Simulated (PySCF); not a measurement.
Gas-phase reaction: (CH₃)₂SiF₂ + SiF₄ = 2 CH₃SiF₃

Computed with PySCF and rigid-rotor harmonic-oscillator thermochemistry at 1 bar. † marks an energy on the PBE0/def2-TZVP geometry and frequencies; other levels use their own. CCSD(T) freezes the core. 6-31G* has spherical d functions here. All species are closed-shell singlets. CCSD(T) isn't extrapolated to the basis-set limit.

```json
[
 {"level": "CCSD(T)/def2-SVP†", "ΔH°(298 K), kJ": "___"},
 {"level": "HF/6-31G*", "ΔH°(298 K), kJ": "___"},
 {"level": "HF/def2-TZVP†", "ΔH°(298 K), kJ": "-21"},
 {"level": "M06-2X/def2-TZVP†", "ΔH°(298 K), kJ": "___"},
 {"level": "PBE0/def2-SVP†", "ΔH°(298 K), kJ": "-26"},
 {"level": "r2SCAN/def2-TZVP†", "ΔH°(298 K), kJ": "-22"}
]
```

**Question.** Fill in the missing entries.

**Answer.** 
- CCSD(T)/def2-SVP†, ΔH°(298 K), kJ: -21
- HF/6-31G*, ΔH°(298 K), kJ: -23
- M06-2X/def2-TZVP†, ΔH°(298 K), kJ: -21
